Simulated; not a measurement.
**PtS (P4₂/mmc, No. 131): properties by level of theory**

```csv
level (code),lattice constant a (Å),c axis length (Å)
PBEsol,3.475,6.068
r²SCAN,3.495,6.111
r²SCAN+rVV10,3.473,6.117
HSE06,3.508,6.057
```

The program's density-functional and Hartree–Fock values are scalar-relativistic unless marked +SOC, with PAW data made under PBE.

The program is an electronic-structure code.
